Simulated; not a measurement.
`C/C=C/CF` + NH₃ → `C/C=C/N` + `CF`  (substitution at a C–C bond)

Gas-phase electronic energies from the program, PBE0-D4/def2-TZVP geometries. CBS: MP2 limit from def2 TZ/QZ plus the TZ coupled-cluster correction, frozen cores. This one scheme is used for every species. Double bonds are as drawn, so ΔE can hold a change between cis and trans. DFT in def2-TZVPP. Each species was taken in one conformer, which may not be the lowest.

```
      level  ΔE (kJ/mol)
LDA (SPW92)         20.1
    r2SCAN0         24.7
```

(1) What does CCSD(T)/CBS give? (Estimate.)

Largest T1 diagnostic among the species: 0.011.

## Answers

(1) The program gave: +30.7 kJ/mol. The listed levels differ from it by -10.6, -6.0 kJ/mol.

From BLYP to BHLYP (50 % exact exchange), in def2-TZVPP and without D4, ΔE moves by +5.9 kJ/mol. In def2-TZVPP, CCSD(T) changes the Hartree–Fock value by +5.2 kJ/mol (the triples alone add −0.1 kJ/mol) and MP2 changes it by +4.3 kJ/mol.

CCSD(T)/CBS has its own doubt, a few kJ/mol and more with outer-core shells, so smaller differences from it don't rank the levels.

Wall times of runs on species here (4 to 12 atoms): PBE0-D4/def2-TZVPP single point (4 runs), 0.46 to 3.7 s each; PBE0-D4/def2-TZVP vibrational analysis (4 runs), 7.5 s to 2.4 min each. They ran on 2 to 4 threads of AMD EPYC 7R13 or Arm Neoverse V1 (where recorded). Some hosts were shared, so the times are rough. The program was a development build.
